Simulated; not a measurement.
Program: an electronic-structure code.

The input (input.yaml):

```yaml
crystal:
  periodic: [false, false, false]
  atoms:
    - { symbol: Al, position_ang: [-0.001695, 0.00065, -0.188059] }
    - { symbol: O, position_ang: [-0.578706, -0.176327, 1.404709] }
    - { symbol: Si, position_ang: [-1.391148, -0.430041, 2.809515] }
    - { symbol: H, position_ang: [-2.636126, -1.214722, 2.576547] }
    - { symbol: H, position_ang: [-0.541941, -1.18845, 3.768656] }
    - { symbol: H, position_ang: [-1.764938, 0.870571, 3.430571] }
    - { symbol: H, position_ang: [1.540464, 0.296202, -0.382928] }
    - { symbol: H, position_ang: [-1.02891, -0.138583, -1.386011] }
basis:
  gaussian: { orbitals: "6-31G*" }
hamiltonian:
  xc: b3lyp
md:
  timestep: 0.5
  n_steps: 25
  ensemble: nve
  temperature: 200.0
  initial_velocities: maxwell_boltzmann
  seed: 795665
  temperature_schedule: [{ n_steps: 10, end_temperature: 100.0 }]
```

Launched with:

```bash
$ dft run input.yaml --threads 1 --pin off --max-ram 2048MiB --backend cpu --events-out ev --progress --plain --runs-dir out
```

Does this input run?

The input was rejected before any iteration.

```
Error: invalid value for `md.temperature_schedule`: only applies to ensemble: nvt_langevin, nvt_nose_hoover or npt_langevin, whose set-point it moves — drop it or switch ensemble
```

Timing: the B3LYP/6-31G* dynamics run behind this (8 atoms in its input) lasted 0.02 s of wall time on one thread of Arm Neoverse V2. The host was shared, and the program was a development build.
